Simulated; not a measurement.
A made-up structure of C₃H₂Cl (charge -1), singlet:

```
6
angstrom
C 0.5176 0.9539 -1.2954
C 0.2066 0.2286 -0.2907
C -0.0565 -0.4231 0.8373
Cl 1.2765 2.3071 -0.4435
H 0.3552 0.5770 -2.3079
H 0.6133 -1.0593 1.3950
```

It is relaxed with PBE-D4/def2-SVPD and then PBE0-D4/def2-TZVPD. Atoms count as bonded within 1.22 times the sum of their covalent radii (H–H: 0.88 Å). The end point is not checked to be a true minimum.

Q: Does its bonding change? (A judgement: the text doesn't fix the answer.)

A: Computed: No: no bond forms or breaks.

Where it ends: The first stage lowers the energy by 1.26 eV in 11 steps. It ends as C₃H₂Cl ([CH][C][CH][Cl]), total charge -1:
```
6
angstrom
C 0.5793 0.9385 -1.1361
C 0.2735 0.1606 -0.1028
C -0.1508 -0.5378 0.8793
Cl 1.2740 2.5705 -0.9119
H 0.4273 0.7233 -2.1824
H 0.5094 -1.2709 1.3487
```

Labels in which every atom is bracketed show which atoms are joined, not bond orders.

For scale, one of the runs: PBE0-D4/def2-TZVPD relaxation, 175 basis functions, launched by `dft run in.yaml --threads 2 --pin off --events-out ev --progress --plain --max-ram 4352MiB`. Hardware: 2 CPU threads of an Arm Neoverse V1, shared host. Wall time about 49 s.
